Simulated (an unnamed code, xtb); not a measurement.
Bonds broken one at a time in the series acetyl-X. Gas-phase values, no solvent. One relaxed conformer stands for each flexible species; it need not be the lowest. Strings in code marks are SMILES.

Quantity: homolytic bond dissociation enthalpy at 298 K (no spin–orbit term), in kJ/mol. Thermal and zero-point terms are GFN2-xTB rigid-rotor harmonic values (xtb).

A: O–C bond of `COC(C)=O` (C–O–C–O torsion 1°), giving `C[C]=O` and `C[O]`
B: C–S bond of `CC(=O)S` (O–C–S–H torsion 0°), giving `C[C]=O` and `[SH]`
C: C–O bond of `CC(=O)O` (O–C–O–H torsion 0°), giving `C[C]=O` and `[OH]`
D: C–Ge bond of `C[C](=O)[GeH3]`, giving `C[C]=O` and `[GeH3]`
E: C–C bond of `[C-]#[N+]C(C)=O`, giving `[C-]#[N+][C]=O` and `[CH3]`
F: C–C bond of `CC(N)=O`, giving `N[C]=O` and `[CH3]`

Question: Rank these by homolytic bond dissociation enthalpy at 298 K (no spin–orbit term) (lowest first), as frozen-core MP2/cc-pVTZ // PBE-D3(BJ)/def2-TZVP (unnamed code) gives it.

Answer: D (266.5 kJ/mol), B (320.2 kJ/mol), F (374.8 kJ/mol), E (412.9 kJ/mol), A (451.5 kJ/mol), C (484.8 kJ/mol)
